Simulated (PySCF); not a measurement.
Compound: ethoxyacetaldehyde, C4H8O2.
Numbering: `[CH3:1][CH2:2][O:3][CH2:4][CH:5]=[O:6]` (hydrogens: H7, H8, H9 on C1; H10, H11 on C2; H12, H13 on C4; H14 on C5)

The same species was optimised twice, with GFN2-xTB and with PBE0-D3(BJ)/def2-SVP (PySCF), and the same property calculations (PySCF, gas phase) were run on both structures.

```
     coordinate  GFN2-xTB  PBE0-D3(BJ)/def2-SVP  change
      O3–C4 (Å)     1.401                 1.389  -0.012
      C1–C2 (Å)     1.519                 1.508  -0.011
      C2–O3 (Å)     1.417                 1.407  -0.010
      C4–C5 (Å)     1.511                 1.515  +0.004
      C5=O6 (Å)     1.197                 1.200  +0.003
   C4–C5–O6 (°)     125.1                 124.2    -0.9
   O3–C4–C5 (°)     113.4                 112.9    -0.5
   C1–C2–O3 (°)     108.5                 108.9    +0.4
   C2–O3–C4 (°)     113.5                 113.6    +0.1
C1–C2–O3–C4 (°)       178                   178       0
C2–O3–C4–C5 (°)       -75                   -77      -2
O3–C4–C5–O6 (°)       162                   163      +1
```

Rotational constants: A = 11073, B = 1595, C = 1498 MHz (GFN2-xTB) against A = 11180, B = 1598, C = 1506 MHz (PBE0-D3(BJ)/def2-SVP). Point groups within 0.08 Å: C1 and C1.

On the GFN2-xTB structure: lowest singlet, TDDFT (eV) 4.10 [PBE0/def2-SVPD]; isotropic polarisability (au) 57.9 [PBE0/def2-SVPD]; HOMO (eV) -7.40 [PBE0/def2-SVPD]; LUMO (eV) -1.10 [PBE0/def2-SVPD]; dipole (D) 2.33 [PBE0/def2-SVPD].

Q: What do these properties become on the PBE0-D3(BJ)/def2-SVP structure?

A: 
| property | level | on GFN2-xTB | on PBE0-D3(BJ)/def2-SVP | change |
| --- | --- | --- | --- | --- |
| lowest singlet, TDDFT (eV) | PBE0/def2-SVPD | 4.10 | 4.09 | -0.01 |
| isotropic polarisability (au) | PBE0/def2-SVPD | 57.9 | 58.5 | +0.6 |
| HOMO (eV) | PBE0/def2-SVPD | -7.40 | -7.38 | +0.02 |
| LUMO (eV) | PBE0/def2-SVPD | -1.10 | -1.10 | 0.00 |
| dipole (D) | PBE0/def2-SVPD | 2.33 | 2.37 | +0.04 |
| energy, GFN2-xTB geometry as zero (kcal/mol) | PBE0/def2-SVPD | 0.0 | -0.5 | -0.5 |

The heavy atoms differ by 0.013 Å rms after alignment. Among bonds between heavy atoms C1–C2 and O3–C4 change most and about equally (-0.012 to -0.011 Å). Changes are differences of the printed values. Neither structure is proved a minimum here.

Conformer computed: `[CH3:1][CH2:2][O:3][CH2:4][CH:5]=[O:6]`: C1–C2–O3–C4 178°, C2–O3–C4–C5 -77°, O3–C4–C5–O6 163°.

Wall time of the runs with 14 atoms in the input: TDDFT PBE0/def2-SVPD (2 runs), 26 to 40 s each; PBE0-D3(BJ)/def2-SVP geometry optimisation, 38 s. They ran on one thread of Intel Xeon at 2.6 GHz or Intel Xeon at 2.7 GHz. This isn't a like-for-like benchmark. The hosts were shared with other jobs.
